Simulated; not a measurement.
Input file:

```yaml
crystal:
  periodic: [false, false, false]
  atoms:
    - {symbol: N, position_ang: [0.000000, 0.000000, 0.000000]}
    - {symbol: Be, position_ang: [0.000000, 0.000000, 1.605500]}
basis:
  gaussian: {orbitals: cc-pVDZ}
total_charge: 1
magnetization: {spin_polarized: false, initial_magnetization: 2}
hamiltonian: {xc: hf}
output: {orbitals: {seedname: orbitals}}
```

```sh
$ dft run in.yaml --threads 1 --pin off --events-out ev --progress --plain --max-ram 2393MiB
```

Output:

```
266 factors; integrals over basis functions are off by at most 6.1e-4 eV
mean field evaluation 1: about -1866.0357 eV, gradient 2.9e1 eV
mean field evaluation 2: about -1866.0572 eV, gradient 2.9e1 eV
mean field evaluation 4: about -1868.2090 eV, gradient 1.1e1 eV
mean field evaluation 8: about -1868.6038 eV, gradient 1.2e-1 eV
mean field evaluation 16: about -1866.1585 eV, gradient 1.7e1 eV
mean field evaluation 32: about -1867.1537 eV, gradient 3.4e-1 eV
mean field -1868.60351861 eV, -68.6699127239 hartree, gradient 3.2e-5 eV, S^2 2.000000; 0 other end points of the search recorded, 0 dependent functions left out
reference -1868.60351861 eV, -68.6699127239 hartree; 6, 4 occupied and 22, 24 virtual orbitals, 266 factors
Total energy: -1868.60351861 eV, -68.6699127239 hartree
```

Ran on 1 thread of Arm Neoverse V2, shared host: 0.12 s wall, 0.06 GiB peak host memory.
